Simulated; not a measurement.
Saddle point of C2H4ClF, singlet (C₂H₄ClF (CC(F)Cl) → C₂H₃Cl (C=CCl) + HF; bonds formed: F1–H8; bonds broken: F1–C2, C5–H8), PBE0-D4/def2-TZVP structure:

F1  (-1.381, -0.986, 0.477)
C2  (-0.222, 0.128, -0.620)
H3  (-0.273, -0.615, -1.404)
Cl4  (-1.175, 1.495, -0.912)
C5  (0.751, 0.107, 0.386)
H6  (1.581, -0.576, 0.239)
H7  (0.947, 1.024, 0.927)
H8  (-0.229, -0.577, 0.907)
(Å)

Energies are electronic, without zero-point energy. Barriers and step energies count from the start structure reached by relaxing down the imaginary mode; all methods use the PBE0-D4 structures, on which another method's saddle can fall below an end. Basis: def2-TZVPP, with def2-QZVPP for the basis limit; cores frozen in the correlated methods. B3LYP uses VWN-RPA correlation. Extrapolation: Hartree–Fock as exp(−7.88 √X), correlation as X^−2.97.

```csv
method,barrier (eV),step energy (eV)
SPW92,2.378,0.932
PBE-D4,2.425,0.681
BLYP-D4,2.410,0.533
r2SCAN-D4,2.644,0.778
B97M-V,2.791,0.779
PBE0-D4,?,0.782
B3LYP-D4,2.710,0.637
r2SCAN0-D4,2.910,0.829
BHLYP-D4,3.098,0.765
CAM-B3LYP-D4,2.842,0.764
wB97X-V,2.930,0.858
wB97M-V,?,0.749
B2PLYP,2.783,0.639
PBE-QIDH,?,0.799
RPA on PBE,2.859,0.669
HF,3.596,0.764
MP2,2.895,0.613
CCSD,3.113,0.667
CCSD(T),2.945,0.633
```

**Question.** Fill in the withheld barriers. (An estimate is asked for; the value comes from the calculation.)

**Answer.** The calculation gives: wB97M-V 2.832; PBE0-D4 2.796; PBE-QIDH 2.986 eV. Each is the energy of the saddle less that of the start structure, by the same method.

For comparison, the barrier by CCSD(T) at an estimated basis limit (MP2 extrapolated from triple and quadruple zeta, plus CCSD(T) − MP2 in triple zeta) is 2.898 eV.

The T1 diagnostic stays at or below 0.020.

For scale, one of the runs: CCSD(T)/def2-TZVPP, 191 basis functions, launched by `dft run in.yaml --threads 2 --pin off --events-out ev --progress --plain --max-ram 4352MiB`. Hardware: 2 CPU threads of an Arm Neoverse V1, shared host. Wall time 80 s; peak host memory 2.2 GiB.
